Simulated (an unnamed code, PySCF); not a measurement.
Wanted: the gas-phase enthalpy of formation of C/C=C\C#N at 298 K. Reaction (SMILES): C/C=C\C#N + 3 C (CH4) → C#N (CHN) [formonitrile] + C=C (C2H4) + 2 CC (C2H6) [ethane]; bond separation energy.

Structures are relaxed separately at B3LYP-D3(BJ)/def2-TZVP in the unnamed code. Cores are frozen in the correlated levels unless marked. Open shells are spin-unrestricted. No spin-orbit coupling. No relativistic terms. Basis-set limits of correlation are two-point, X^-3; Hartree-Fock from the larger set. The bracket is a focal-point correction in the basis named. Unstable Hartree-Fock reference: C/C=C\C#N. Thermal terms are rigid-rotor harmonic-oscillator values from B3LYP-D3(BJ) frequencies (PySCF) at 298.15 K and 1 atm. 1 Eh = 627.5095 kcal/mol. PBE is always shown; the other two functionals were drawn at random. The atomisation route leaves out scalar relativity and anharmonic zero-point terms, the atoms' spin-orbit terms, and in the frozen-core level the core correlation. Atomic data: G2/97 table in ASE.

Tabulated enthalpies of formation of the partners: C#N (CHN) 30.9 kcal/mol, ATcT 1.112; C (CH4) -17.8 kcal/mol, ATcT 1.112; C=C (C2H4) 12.6 kcal/mol, ATcT 1.112; CC (C2H6) -20.0 kcal/mol, ATcT 1.112.

| level | computed ΔH of the reaction (kcal/mol) | ΔHf by atomisation and measured atoms (kcal/mol) |
|---|---|---|
| PBE/def2-TZVPD (unnamed code) | 24.9 | 2.9 |
| PBE0-D4/def2-TZVPD (unnamed code + dftd4) | 24.4 | 26.1 |
| wB97X-V/def2-TZVPD (unnamed code) | 21.5 | 37.4 |
| RI-MP2/CBS(cc-pVTZ,cc-pVQZ)+[CCSD(T)-MP2]/cc-pVTZ (unnamed code) | 21.0 | 38.8 |

Derive ΔHf from the reaction at each level, and compare how far the levels part by the two routes.


The partners sum to 56.9 kcal/mol (products minus other reactants), so ΔHf = (56.9 - ΔH):
- PBE/def2-TZVPD: 32.0
- PBE0-D4/def2-TZVPD: 32.5
- wB97X-V/def2-TZVPD: 35.4
- RI-MP2/CBS(cc-pVTZ,cc-pVQZ)+[CCSD(T)-MP2]/cc-pVTZ: 35.9
All levels span 3.9 kcal/mol by the reaction and 35.9 by atomisation; without PBE they span 3.4 and 12.7. The target has no sound value in the tables used.
